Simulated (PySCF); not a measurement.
A mixed set of molecules.

All values: PBE0/def2-SVPD (PySCF) at PBE0-D3(BJ)/def2-SVP geometries, gas phase, one conformer each. Core orbitals are frozen in the response; Δα² is half the sum of the squared differences of the principal polarisabilities. Atoms past krypton carry effective core potentials. The calculation is non-relativistic apart from the core potentials, for germanium and bromine too.

(1) Rank by dipole moment, highest first.
A. `[CH2:1]=[CH:2][c:3]1[cH:4][cH:5][n:6][n:7]1[CH:8]1[CH2:9][CH2:10]1` with C1–C2–C3–C4 -7°, N6–N7–C8–C9 -37°
B. `[CH2:1]=[C:2]([F:3])[CH2:4]/[CH:5]=[CH:6]\[C:7]#[N:8]` with C1–C2–C4–C5 120°, C2–C4–C5–C6 -129°
C. `[CH3:1][CH2:2][CH2:3][GeH2:4][N:5]([CH3:6])[CH3:7]` with C1–C2–C3–Ge4 -178°, C2–C3–Ge4–N5 55°, C3–Ge4–N5–C6 56°
D. `[CH3:1][O:2][C:3](=[O:4])[CH2:5][C:6]#[C:7][C@H:8]([CH3:9])[F:10]` with C1–O2–C3–O4 0°, O2–C3–C5–C6 -38°
E. `[CH3:1][c:2]1[cH:3][n:4][n:5][cH:6][c:7]1[CH:8]1[CH2:9][CH2:10]1` with C6–C7–C8–C9 -16°
F. `[CH3:1][NH:2][GeH2:3][C:4]([CH3:5])([CH3:6])[CH3:7]` with C1–N2–Ge3–C4 165°

(2) Rank by vertical ionisation energy (ΔSCF), lowest first.
A. `C=C(F)C/C=C\C#N`
B. `CC1=C(C2CC2)C=NN=C1`
C. `C([CH2][GeH2][N](C)C)C`
D. `COC(=O)CC#C[C@H](C)F`
E. `c1cnoc1`
F. `C=Cc1ccnn1C1CC1`

(3) Rank by polarisability anisotropy Δα, highest first.
A. `[CH3:1][O:2][C:3](=[O:4])[CH2:5][C:6]#[C:7][C@H:8]([CH3:9])[F:10]` with C1–O2–C3–O4 0°, O2–C3–C5–C6 -38°
B. `[CH2:1]=[CH:2][c:3]1[cH:4][cH:5][n:6][n:7]1[CH:8]1[CH2:9][CH2:10]1` with C1–C2–C3–C4 -7°, N6–N7–C8–C9 -37°
C. isoxazole, `c1oncc1`
D. `[CH3:1][CH2:2][CH2:3][GeH2:4][N:5]([CH3:6])[CH3:7]` with C1–C2–C3–Ge4 -178°, C2–C3–Ge4–N5 55°, C3–Ge4–N5–C6 56°
E. `[CH3:1][c:2]1[cH:3][n:4][n:5][cH:6][c:7]1[CH:8]1[CH2:9][CH2:10]1` with C6–C7–C8–C9 -16°
F. `C[O][Zr]([NH2])([NH2])[O]C` (Zr(NH2)2(OMe)2)

Answers

(1) E (5.38 D), B (2.69 D), A (2.04 D), D (1.10 D), F (0.70 D), C (0.47 D).

(2) C (7.84 eV), F (8.22 eV), B (8.41 eV), D (9.53 eV), A (9.83 eV), E (10.23 eV).

(3) B (8.96 Å³), E (7.27 Å³), A (6.79 Å³), D (3.39 Å³), C (2.96 Å³), F (2.06 Å³).

All values together:

```csv
SMILES,formula,μ (D),HOMO (eV),LUMO (eV),α (Å³),Δα (Å³),electrons,α per electron (Å³),ΔSCF removal energy (eV)
C[NH][GeH2][C](C)(C)C,C5H15GeN,0.70,-6.46,0.48,15.34,3.53,84,0.183,8.34
COC(=O)CC#C[C@H](C)F,C7H9FO2,1.10,-7.69,-0.16,13.83,6.79,76,0.182,9.53
CC[CH2][GeH2][N](C)C,C5H15GeN,0.47,-6.04,0.56,15.43,3.39,84,0.184,7.84
Cc1cnncc1C1CC1,C8H10N2,5.38,-6.50,-1.27,15.30,7.27,72,0.213,8.41
C=C(F)C/C=C\C#N,C6H6FN,2.69,-7.84,-1.71,11.57,5.36,58,0.199,9.83
c1cnoc1,C3H3NO,2.99,-7.93,-0.59,6.20,2.96,36,0.172,10.23
C=Cc1ccnn1C1CC1,C8H10N2,2.04,-6.48,-1.00,16.15,8.96,72,0.224,8.22
[CH3][Ge]([CH3])([Br])[Br],C2H6Br2Ge,3.02,-8.17,-0.84,14.69,2.23,120,0.122,–
C[O][Zr]([NH2])([NH2])[O]C,C2H10N2O2Zr,0.22,-6.71,-0.11,14.57,2.06,92,0.158,–
```

Conformers: `[CH3:1][NH:2][GeH2:3][C:4]([CH3:5])([CH3:6])[CH3:7]` with C1–N2–Ge3–C4 165°; `[CH3:1][O:2][C:3](=[O:4])[CH2:5][C:6]#[C:7][C@H:8]([CH3:9])[F:10]` with C1–O2–C3–O4 0°, O2–C3–C5–C6 -38°; `[CH3:1][CH2:2][CH2:3][GeH2:4][N:5]([CH3:6])[CH3:7]` with C1–C2–C3–Ge4 -178°, C2–C3–Ge4–N5 55°, C3–Ge4–N5–C6 56°; `[CH3:1][c:2]1[cH:3][n:4][n:5][cH:6][c:7]1[CH:8]1[CH2:9][CH2:10]1` with C6–C7–C8–C9 -16°; `[CH2:1]=[C:2]([F:3])[CH2:4]/[CH:5]=[CH:6]\[C:7]#[N:8]` with C1–C2–C4–C5 120°, C2–C4–C5–C6 -129°; `[CH2:1]=[CH:2][c:3]1[cH:4][cH:5][n:6][n:7]1[CH:8]1[CH2:9][CH2:10]1` with C1–C2–C3–C4 -7°, N6–N7–C8–C9 -37°; `C[O][Zr]([NH2])([NH2])[O]C` (singlet state).

A dash marks a removal energy that wasn't run or isn't settled.

Question: By how much does the ΔSCF value exceed −ε(HOMO) over the species that have both?

Answer: By 1.74 to 2.29 eV, 1.92 eV on average, over 7 species.

Time and hardware: 9 timed runs behind this (TDDFT PBE0/def2-SVPD; inputs of 8 to 22 atoms) took 39 s to 12 min of wall time each (median 2.8 min), on one thread of various AMD EPYC, Arm Neoverse and Intel Xeon processors (where recorded). Some hosts were shared, so the times are rough.
